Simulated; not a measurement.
**HF/aug-cc-pVDZ run of CH3FO (SMILES OCF)**

Aim: the vertical electron affinity of CH3FO at HF/aug-cc-pVDZ, from 2 runs. 

The calculation is run with an electronic-structure code.

42 further runs of the same task are left out: 42 set aside as unsound or not needed. Runs told in other sessions of the task aren't counted.

### 1 The structure to begin with

CH3FO: 6 atoms, total charge 0, spin state singlet. SMILES: `OCF`. Geometry: relaxed at PBE0-D4/def2-TZVP. This is one conformer, not always the lowest.

Bond lengths: O1–C2 1.370 Å, C2–F3 1.381 Å, O1–H4 0.962 Å, C2–H5 1.096 Å, C2–H6 1.091 Å. Angles: O1–C2–F3 111.1°, O1–C2–H5 112.9°, O1–C2–H6 107.4°, F3–C2–H5 106.3°, F3–C2–H6 107.8°, C2–O1–H4 109.3°, H5–C2–H6 111.3°.

### 2 A single-point energy at HF/aug-cc-pVDZ

Contents of job.yaml:

```yaml
crystal:
  periodic: [false, false, false]
  atoms:
    - symbol: O
      position_ang: [-0.794000, -0.697200, -0.247400]
    - symbol: C
      position_ang: [0.250200, 0.049000, 0.230800]
    - symbol: F
      position_ang: [-0.094100, 1.383200, 0.323800]
    - symbol: H
      position_ang: [-0.928700, -0.495100, -1.178000]
    - symbol: H
      position_ang: [1.136800, 0.004900, -0.412500]
    - symbol: H
      position_ang: [0.472100, -0.308800, 1.237300]
basis:
  gaussian:
    orbitals: aug-cc-pVDZ
hamiltonian:
  xc: hf
accuracy: high
output: {orbitals: {seedname: orbitals}}
```

Launch:

```sh
$ dft run job.yaml --threads 1 --pin off --max-ram 2610MiB --events-out events.jsonl --progress --plain --runs-dir runs
```

Log:

```text
Warning: RAYON_NUM_THREADS=1 ignored (pool sized by the plan → 1); use --threads N
Functional definition: HF
  name "HF"
  exchange = exact_x
  correlation = 0
1952 factors; integrals over basis functions are off by at most 3.1e-9 eV
mean field evaluation 1: about -5819.4938 eV, gradient 3.3e1 eV
mean field evaluation 2: about -5819.4950 eV, gradient 3.3e1 eV
mean field evaluation 4: about -5821.5845 eV, gradient 2.6e0 eV
mean field evaluation 8: about -5821.6079 eV, gradient 1.7e-1 eV
mean field -5821.60800955 eV, -213.9401483234 hartree, gradient 3.0e-8 eV, S^2 0.000000; 0 other end points of the search recorded, 0 dependent functions left out
reference -5821.60800955 eV, -213.9401483234 hartree; 13, 13 occupied and 83, 83 virtual orbitals, 1952 factors
Total energy: -5821.60800955 eV, -213.9401483234 hartree
```

Wall time 2.3 s (1 thread of Arm Neoverse V2, shared host); peak memory 0.23 GiB.

### 3 The doublet anion

Contents of input.yaml:

```yaml
crystal:
  periodic: [false, false, false]
  atoms:
    - {symbol: O, position_ang: [-0.794000, -0.697200, -0.247400]}
    - {symbol: C, position_ang: [0.250200, 0.049000, 0.230800]}
    - {symbol: F, position_ang: [-0.094100, 1.383200, 0.323800]}
    - {symbol: H, position_ang: [-0.928700, -0.495100, -1.178000]}
    - {symbol: H, position_ang: [1.136800, 0.004900, -0.412500]}
    - {symbol: H, position_ang: [0.472100, -0.308800, 1.237300]}
basis:
  gaussian:
    orbitals: aug-cc-pVDZ
total_charge: -1
output:
  orbitals: {seedname: orbitals}
hamiltonian:
  xc: hf
magnetization:
  spin_polarized: true
  initial_magnetization: 1
accuracy: high
```

Launch:

```sh
$ dft run input.yaml --threads 1 --pin off --max-ram 2610MiB --events-out events.jsonl --progress --plain --runs-dir runs
```

Log:

```text
Warning: RAYON_NUM_THREADS=1 ignored (pool sized by the plan → 1); use --threads N
[... 4 set-up lines as earlier in the session ...]
1952 factors; integrals over basis functions are off by at most 3.1e-9 eV
mean field evaluation 1: about -5817.9524 eV, gradient 2.2e1 eV
mean field evaluation 2: about -5818.0637 eV, gradient 2.2e1 eV
mean field evaluation 4: about -5820.6928 eV, gradient 1.9e0 eV
mean field evaluation 8: about -5820.7356 eV, gradient 4.9e-2 eV
mean field evaluation 16: about -5820.7365 eV, gradient 1.5e-6 eV
mean field evaluation 32: about -5820.7365 eV, gradient 1.5e-8 eV
mean field evaluation 64: about -5820.2962 eV, gradient 2.9e-1 eV
mean field evaluation 96: about -5819.7688 eV, gradient 4.6e0 eV
mean field evaluation 128: about -5820.0336 eV, gradient 4.0e-1 eV
mean field evaluation 160: about -5820.0418 eV, gradient 3.5e-1 eV
mean field evaluation 192: about -5820.7365 eV, gradient 9.3e-4 eV
mean field -5820.73648790 eV, -213.9081204934 hartree, gradient 6.0e-8 eV, S^2 0.750124; 3 other end points of the search recorded, 0 dependent functions left out
reference -5820.73648790 eV, -213.9081204934 hartree; 14, 13 occupied and 82, 83 virtual orbitals, 1952 factors
Total energy: -5820.73648790 eV, -213.9081204934 hartree
```

Run time: 13 s. Hardware: 1 thread of Arm Neoverse V2, shared host; peak memory 0.29 GiB.

### 4 Results

Level: HF/aug-cc-pVDZ.

| quantity | value |
| --- | --- |
| singlet CH3FO: total energy | -213.94015 Eh |
| singlet CH3FO: HOMO energy | -13.56 eV |
| singlet CH3FO: LUMO energy | 0.90 eV |
| singlet CH3FO: HOMO–LUMO gap | 14.46 eV |
| doublet anion: total energy | -213.90812 Eh |
| doublet anion: HOMO energy (highest over α and β) | 0.84 eV |
| doublet anion: LUMO energy (lowest over α and β) | 3.65 eV |
| doublet anion: ⟨S²⟩ | 0.750 |
| vertical electron affinity (to the doublet anion) | -0.872 eV |

The anion lies 0.87 eV (20.1 kcal/mol) above the neutral: the electron isn't bound at this level, and such a value depends on the basis. Hartree–Fock misses the correlation that binds many anions. The HOMO (doublet anion) lies at positive energy, 0.84 eV: the electron is unbound at this level or held by a compact basis; values depend on the basis.
